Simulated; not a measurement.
**Nudged elastic band run: CH₂S**

input.yaml

```yaml
crystal:
  periodic: [false, false, false]
  atoms:
    - { symbol: C, position_ang: [-0.080111, -0.047755, -0.044258] }
    - { symbol: S, position_ang: [1.337126, 0.445364, 0.548312] }
    - { symbol: H, position_ang: [-0.970247, -0.191243, 0.589388] }
    - { symbol: H, position_ang: [-0.231268, -0.266666, -1.113742] }
basis:
  gaussian: { orbitals: def2-SVP }
hamiltonian:
  xc: b3lyp
neb:
  order_check: false
  images: 7
  f_tol: 0.05
  max_iterations: 60
  final_atoms:
    - { symbol: C, position_ang: [-0.78496838, -0.20532316, 0.19125807] }
    - { symbol: S, position_ang: [0.81039126, 0.19524929, -0.07624655] }
    - { symbol: H, position_ang: [-0.87317929, -0.04788995, 1.29309185] }
    - { symbol: H, position_ang: [0.90325642, -0.00233617, -1.42840337] }
  initial_path:
    images:
      - { positions_ang: [[-0.080111, -0.047755, -0.044258], [1.337126, 0.445364, 0.548312], [-0.970247, -0.191243, 0.589388], [-0.231268, -0.266666, -1.113742]] }
      - { positions_ang: [[-0.1616266, -0.08141471, -0.00283159], [1.28792677, 0.41960933, 0.44658884], [-1.00768563, -0.17741535, 0.69687975], [-0.06311454, -0.22107926, -1.160937]] }
      - { positions_ang: [[-0.24314221, -0.11507442, 0.03859482], [1.23872755, 0.39385465, 0.34486567], [-1.04512425, -0.1635877, 0.8043715], [0.10503892, -0.17549253, -1.208132]] }
      - { positions_ang: [[-0.32465781, -0.14873414, 0.08002124], [1.18952832, 0.36809998, 0.24314251], [-1.08256288, -0.14976005, 0.91186325], [0.27319237, -0.12990579, -1.255327]] }
      - { positions_ang: [[-0.40617342, -0.18239385, 0.12144765], [1.14032909, 0.3423453, 0.14141934], [-1.12000151, -0.1359324, 1.01935501], [0.44134583, -0.08431906, -1.302522]] }
      - { positions_ang: [[-0.50087216, -0.18812618, 0.13890026], [1.05784463, 0.3055713, 0.08700287], [-1.05829595, -0.11392179, 1.08778922], [0.55682348, -0.06382334, -1.33399234]] }
      - { positions_ang: [[-0.5955709, -0.1938585, 0.15635286], [0.97536018, 0.26879729, 0.03258639], [-0.9965904, -0.09191118, 1.15622343], [0.67230113, -0.04332761, -1.36546269]] }
      - { positions_ang: [[-0.69026964, -0.19959083, 0.17380547], [0.89287572, 0.23202329, -0.02183008], [-0.93488485, -0.06990057, 1.22465764], [0.78777877, -0.02283189, -1.39693303]] }
      - { positions_ang: [[-0.78496838, -0.20532316, 0.19125807], [0.81039126, 0.19524929, -0.07624655], [-0.87317929, -0.04788995, 1.29309185], [0.90325642, -0.00233617, -1.42840337]] }
```

Launched with:

```bash
$ dft run input.yaml --threads 1 --pin off --max-ram 2048MiB --backend cpu --events-out ev --progress --plain --runs-dir out
```

Output, in part (warnings, iteration lines, the closing report on the highest movable image, with atoms numbered from 0):

```
NEB end point (image 0): max|allowed force component| = 4.009e-3 eV/Å (the criterion of neb.relax_end_points is 1.000e-2)
NEB end point (image 8): max|allowed force component| = 1.185e-3 eV/Å (the criterion of neb.relax_end_points is 1.000e-2)
NEB iter   1: max|band force component| = 3.510e0 eV/Å  barrier→ = 4.1378 eV  barrier← = 2.0724 eV  Δτ_max = 0.2000 Å  (212 SCF iters)
NEB iter   2: max|band force component| = 1.631e0 eV/Å  barrier→ = 3.5113 eV  barrier← = 1.4459 eV  Δτ_max = 0.1053 Å  (189 SCF iters)
NEB iter   3: max|band force component| = 1.663e0 eV/Å  barrier→ = 3.4866 eV  barrier← = 1.4212 eV  Δτ_max = 0.0533 Å  (174 SCF iters)
NEB iter   4: max|band force component| = 1.266e0 eV/Å  barrier→ = 3.4618 eV  barrier← = 1.3964 eV  CI = image 4  Δτ_max = 0.1044 Å  (169 SCF iters)
NEB iter   5: max|band force component| = 3.902e0 eV/Å  barrier→ = 3.5351 eV  barrier← = 1.4697 eV  CI = image 4  Δτ_max = 0.0543 Å  (173 SCF iters)
NEB iter   6: max|band force component| = 1.796e0 eV/Å  barrier→ = 3.5374 eV  barrier← = 1.4720 eV  CI = image 4  Δτ_max = 0.0633 Å  (162 SCF iters)
NEB iter   7: max|band force component| = 5.100e-1 eV/Å  barrier→ = 3.5374 eV  barrier← = 1.4720 eV  CI = image 4  Δτ_max = 0.0106 Å  (152 SCF iters)
NEB iter   8: max|band force component| = 1.221e-1 eV/Å  barrier→ = 3.5374 eV  barrier← = 1.4720 eV  CI = image 4  Δτ_max = 0.0036 Å  (131 SCF iters)
NEB iter   9: max|band force component| = 3.691e-2 eV/Å  barrier→ = 3.5374 eV  barrier← = 1.4720 eV  CI = image 4  Δτ_max = 0.0000 Å  (294 SCF iters)
Total energy: -11896.65185068 eV, -437.1938916722 hartree
Atom 0 at    -0.499971    -0.165940     0.002987 Å, force    -0.000481     0.000396    -0.000052 eV/Å
Atom 1 at     1.140575     0.335409     0.093475 Å, force     0.000298     0.000185     0.000215 eV/Å
Atom 2 at    -1.019376    -0.147789     0.987790 Å, force     0.000154    -0.000272     0.000037 eV/Å
Atom 3 at     0.434273    -0.081981    -1.104553 Å, force     0.000030    -0.000309    -0.000199 eV/Å
Dipole moment:     0.135640     0.060822     0.117979 e Å
```

It converged. Neighbouring images differ by up to 1.4 eV, so the band resolves the path poorly. A vibrational analysis at the climbing image gives one clearly imaginary mode, 1770i cm⁻¹: a first-order saddle point. The orbitals stay closed-shell, which can raise the energy where a bond breaks towards radicals; this wasn't checked here.

Final band (atoms are numbered from 1 in the order of the input):

| image | path coordinate (Å) | energy (kcal/mol) | C1–H4 (Å) | S2–H4 (Å) |
| --- | --- | --- | --- | --- |
| 0 | 0.00 | 0.0 | 1.10 | 2.39 |
| 1 | 0.26 | 8.3 | 1.09 | 2.15 |
| 2 | 0.53 | 32.6 | 1.12 | 1.90 |
| 3 | 0.79 | 65.1 | 1.23 | 1.65 |
| 4 | 1.05 | 81.6 | 1.45 | 1.45 |
| 5 | 1.26 | 73.8 | 1.68 | 1.36 |
| 6 | 1.47 | 60.8 | 1.91 | 1.34 |
| 7 | 1.69 | 51.0 | 2.13 | 1.35 |
| 8 | 1.90 | 47.6 | 2.35 | 1.37 |

Run time: 43 s on 1 thread of Arm Neoverse V1 (shared host), peak memory 0.085 GiB.
